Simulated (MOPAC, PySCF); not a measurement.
C$_{4}$H$_{6}$, SMILES `C=C=CC`, neutral singlet in the gas phase. 

Cartesian coordinates (Å):
```xyz
10

C      2.0777     0.2355    -0.1983
C      0.8432    -0.1758    -0.2300
C     -0.3935    -0.5804    -0.2577
C     -1.5567     0.1658     0.3372
H      2.4882     0.8551    -0.9881
H      2.7415    -0.0289     0.6177
H     -0.6119    -1.5277    -0.7453
H     -2.2992     0.4003    -0.4302
H     -1.2311     1.0969     0.7988
H     -2.0582    -0.4407     1.0960
```
Charge 0, spin multiplicity 1.

All levels are single points at this geometry (B3LYP-D3(BJ)/def2-TZVP); Pople sets use spherical d functions. Orbital energies aren't observables, and empty levels follow the basis.

```
level                            HOMO (eV)  LUMO (eV)  gap (eV)  dipole (D)  vertical IE, Delta-SCF (eV)
-------------------------------  ---------  ---------  --------  ----------  ---------------------------
B3LYP-D3(BJ)/def2-TZVP in PySCF      -7.01       0.11      7.12        0.45                            –
PBE-D3(BJ)/def2-TZVP in PySCF        -6.06      -0.64      5.42        0.46                            –
B3LYP/6-31G* in PySCF                -6.71       0.73      7.44        0.41                         9.23
BP86/6-31G* in PySCF                 -5.85      -0.20      5.64        0.44                            –
M06-2X/6-31G* in PySCF               -8.20       1.86     10.06        0.37                            –
SVWN5/6-31G* in PySCF                -5.83      -0.28      5.56        0.45                         9.30
HF/6-31G* in PySCF                   -9.65       4.99     14.64        0.36                         8.12
AM1 in MOPAC                         -9.75       1.20     10.95        0.23                            –
PM6 in MOPAC                         -9.78       1.15     10.93        0.48                            –
```
